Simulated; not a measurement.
Bulk modulus B0 (GPa) of 23 oxides, computed with PBE (PAW) and with LDA (PAW). The set holds measured phases with no doubt noted on the run or the magnetic state but for the caveats below. 14 more of the class have both values but aren't in it, for one of these reasons: built or high-temperature cells, doubts on the run or the magnetic state, unlike cells, values of zero, layered or molecular crystals, database compounds that came out metallic. Solids without a value at one level (not run, failed, or a magnetic order lost), or held back for tests, aren't counted.

All rows, in order of the shift (worked out from unrounded values):

| solid | PBE | LDA | shift (%) |
|---|---|---|---|
| SiO₂ (P4₁2₁2, No. 92) | 15.6 | 11.1 | -29 |
| corundum Cr₂O₃ | 206 | 217 | +5.1 |
| α-quartz (SiO2) | 31.7 | 34.3 | +8.4 |
| anatase TiO₂ (metastable phase) | 173 | 191 | +10.4 |
| corundum (α-Al2O3) | 230 | 257 | +11.9 |
| A-type hexagonal La₂O₃ | 109 | 124 | +14.2 |
| rock-salt MgO | 149 | 172 | +15.6 |
| cubic perovskite KTaO₃ | 188 | 218 | +15.8 |
| cubic perovskite BaZrO₃ | 150 | 175 | +17.1 |
| cubic perovskite BaHfO₃ | 155 | 183 | +17.5 |
| stishovite (SiO2) | 258 | 307 | +19.0 |
| corundum Ga₂O₃ (metastable phase) | 199 | 238 | +19.7 |
| rutile TiO₂ | 202 | 242 | +19.9 |
| rutile SnO₂ | 167 | 203 | +22 |
| rutile CrO₂ | 230 | 280 | +22 |
| rock-salt CaO | 105 | 129 | +22 |
| rock-salt SrO | 84.6 | 104 | +23 |
| rock-salt BaO | 69.1 | 85.9 | +24 |
| wurtzite ZnO | 129 | 162 | +25 |
| rock-salt CdO | 126 | 163 | +29 |
| rutile PbO₂ | 106 | 140 | +32 |
| cuprite Ag₂O | 70.2 | 103 | +47 |
| hematite (α-Fe2O3) | 170 | 279 | +64 |

The shift from PBE to LDA has a median of +19.7 %, and eight in ten lie between +8.8 % and +31 %; LDA is the larger in 22 of 23. Each level is at its own cell, so the shift holds the change of volume too. Hematite's +64 % also holds a change of electronic state: it has a gap in PBE but is metallic in LDA, so it isn't a measure of how much LDA stiffens an oxide that stays in one state. Corundum Cr₂O₃'s +5.1 % is doubtful in the same way: from PBE to LDA its cell shrinks strongly along a but hardly along c, while corundum Ga₂O₃ shrinks about evenly, so the Cr moments may have changed too.

The program's runs of these crystals have no spin polarisation, but for corundum Cr2O3, rutile CrO2, hematite (α-Fe2O3).

Density-functional runs with spin start from opposed moments for corundum Cr2O3, parallel moments for rutile CrO2, opposed moments for hematite (α-Fe2O3).

Spin–orbit coupling is left out, also for the solids with elements from indium on (rutile SnO2, A-type hexagonal La2O3, cubic perovskite BaZrO3, cubic perovskite KTaO3, rock-salt BaO, cubic perovskite BaHfO3, rutile PbO2); its size isn't shown.

Each level is taken at its own relaxed cell. Caveats: the gap of the solid is closed in this run (PBE: cuprite Ag2O, rock-salt CdO; LDA: hematite (α-Fe2O3), rock-salt CdO). The program's density-functional and Hartree–Fock values are scalar-relativistic unless marked +SOC, with PAW data made under PBE.
